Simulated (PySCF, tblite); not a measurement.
Isomers of [C4H12P]+ (charge +1), one GFN2-xTB conformer each. Single-point energies are computed at PBE0/pcSseg-1 (PySCF, gas phase, no added dispersion term), electronic only.

```csv
SMILES,GFN2-xTB relative energy (kcal/mol)
C[P+](C)(C)C,0.0
CCC[PH2+]C,16.1
CC[PH+](C)C,8.8
```

Conformers: `[CH3:1][CH2:2][CH2:3][PH2+:4][CH3:5]` (charge +1) with C1–C2–C3–P4 54°, C2–C3–P4–C5 165°; `[CH3:1][CH2:2][PH+:3]([CH3:4])[CH3:5]` (charge +1) with C1–C2–P3–C4 59°.

Problem. What does PBE0/pcSseg-1 give for the same structures?

Solution. 
```
      SMILES  PBE0/pcSseg-1 E (Eh)  PBE0/pcSseg-1 (kcal/mol)  GFN2-xTB (kcal/mol)  point group
C[P+](C)(C)C            -500.43592                       0.0                  0.0           Td
 CC[PH+](C)C            -500.41290                      14.4                  8.8           C1
  CCC[PH2+]C            -500.38872                      29.6                 16.1           C1
```

Both levels put the same isomer lowest; measured from each level's own lowest isomer, the values differ by up to 13.5 kcal/mol (CCC[PH2+]C: 16.1 against 29.6). 

Problem. Which frontier levels and rotational constants go with these structures?

Solution. 
```
      SMILES  HOMO (eV, PBE0/pcSseg-1)  LUMO (eV)     A, B, C (MHz)
C[P+](C)(C)C                    -15.06      -3.44  3345, 3341, 3339
 CC[PH+](C)C                    -14.38      -3.81  5504, 2660, 2011
  CCC[PH2+]C                    -13.90      -4.38  9327, 1907, 1716
```

Problem. What happens when harmonic zero-point energies from GFN2-xTB frequencies are added?

Solution. 
```tsv
SMILES	ZPE (kcal/mol)	electronic (kcal/mol)	with ZPE (kcal/mol)
C[P+](C)(C)C	91.9	0.0	0.0
CC[PH+](C)C	92.3	14.4	14.8
CCC[PH2+]C	92.5	29.6	30.2
```

The zero-point energies span 0.6 kcal/mol. The order is unchanged.

Run times: 3 of the runs behind this (PBE0/pcSseg-1 NMR shielding; inputs of 17 atoms) took 8.6 to 16 s of wall time each, on one thread (processor not recorded).
